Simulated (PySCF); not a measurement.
Spectra and structures to be paired. Computed with TDDFT PBE0/def2-SVPD, vertical, gas phase, core orbitals frozen in the response in PySCF. Geometries: GFN2-xTB; one conformer of each isolated species. Triplets are in the Tamm–Dancoff approximation.

A. `[H]/N=C\c1ccccc1Cl`
B. `FC1(F)C[C@H]1Cl`
C. `C1=CC=NN=C1`

Lowest singlet levels (six at most, fewer where fewer were computed) with oscillator strengths:

1. 6.67 eV (f 0.003); 7.13 eV (f 0.007); 7.80 eV (f 0.016); 8.18 eV (f 0.019); 8.29 eV (f 0.002); 8.41 eV (f 0.018); T1 6.02 eV
2. 3.42 eV (f 0.004); 3.90 eV (f 0.000); 5.84 eV (f 0.000); 5.88 eV (f 0.022); 6.34 eV (f 0.005); 6.39 eV (f 0.000); T1 2.63 eV
3. 4.22 eV (f 0.001); 4.69 eV (f 0.047); 5.27 eV (f 0.189); 5.70 eV (f 0.000); 6.01 eV (f 0.268); 6.30 eV (f 0.002); T1 3.45 eV

Question: Match each spectrum to its molecule.

Answer: 1 = B, 2 = C, 3 = A.
- A: S1 at 4.22 eV, HOMO-1→LUMO (97%); Löwdin shares by element: HOMO carbon 46% or more, chlorine 21% (atoms not listed hold the other 33%); LUMO carbon 44% or more, nitrogen 18% (atoms not listed hold the other 38%); HOMO -7.49 and LUMO -1.85 eV; point group Cs, 1 of its 6 listed states under f = 0.0005.
- B: S1 at 6.67 eV, HOMO→LUMO (98%); Löwdin shares by element: HOMO chlorine 40%, carbon 33% or more, fluorine 8% or more (atoms not listed hold the other 18%); LUMO chlorine 47%, carbon 37% (atoms not listed hold the other 16%); HOMO -8.36 and LUMO -0.04 eV.
- C: S1 at 3.42 eV, HOMO→LUMO (100%); Löwdin shares by element: HOMO nitrogen 78%, carbon 15% or more; LUMO carbon 41% or more, nitrogen 41% (atoms not listed hold the other 18%); HOMO -6.64 and LUMO -1.50 eV; point group C2v, 3 of its 6 listed states under f = 0.0005.

Cost: 3 timed runs behind this (TDDFT PBE0/def2-SVPD; inputs of 9 to 15 atoms) took 13 s to 1.9 min of wall time each, on one thread (processor not recorded).
